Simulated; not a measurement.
Input (PBE0/def2-TZVPD):

Input:
```yaml
crystal:
  periodic: [false, false, false]
  atoms:
    - {symbol: C, position_ang: [-0.18331015, 0.82218101, -0.00200557]}
    - {symbol: C, position_ang: [0.95939345, 1.42913572, -0.00491648]}
    - {symbol: Cl, position_ang: [-0.32505073, -0.94519596, 0.00290529]}
    - {symbol: H, position_ang: [-1.15024766, 1.30588412, -0.00222400]}
    - {symbol: H, position_ang: [2.01961031, 1.25454689, -0.00563361]}
basis:
  gaussian:
    orbitals: def2-TZVPD
hamiltonian:
  xc: {name: PBE0}
magnetization: {spin_polarized: true, initial_magnetization: 1}
output: {forces: true}
```

Output:

```
Functional definition: PBE0
integrals: 0.04 GiB planned
758 factors; their error is unknown
mean field: 0.57 GiB planned
mean field evaluation 1: about -14616.2359 eV, gradient 2.9e1 eV
mean field evaluation 2: about -14613.6655 eV, gradient 3.5e1 eV
mean field evaluation 4: about -14620.5607 eV, gradient 2.1e0 eV
mean field evaluation 8: about -14620.5883 eV, gradient 1.3e-1 eV
mean field evaluation 16: about -14620.6147 eV, gradient 5.2e-4 eV
mean field -14620.61466970 eV, -537.2976789030 hartree, gradient 4.3e-5 eV, S^2 0.765086; 0 other end points of the search recorded, 0 dependent functions left out
the calculation of the forces begins
reference -14620.61470847 eV, -537.2976803277 hartree; 16, 15 occupied and 122, 123 virtual orbitals, 758 factors
Total energy: -14620.61470847 eV, -537.2976803277 hartree
Atom 0 at    -0.183310     0.822181    -0.002006 Å, force    -0.024092    -0.438816     0.001207 eV/Å
Atom 1 at     0.959393     1.429136    -0.004916 Å, force    -0.033413    -0.001419     0.000041 eV/Å
Atom 2 at    -0.325051    -0.945196     0.002905 Å, force     0.047533     0.423105    -0.001191 eV/Å
Atom 3 at    -1.150248     1.305884    -0.002224 Å, force    -0.049681     0.024817    -0.000011 eV/Å
Atom 4 at     2.019610     1.254547    -0.005634 Å, force     0.059653    -0.007687    -0.000046 eV/Å
Dipole moment:     0.081051     0.204168    -0.000640 e Å
```
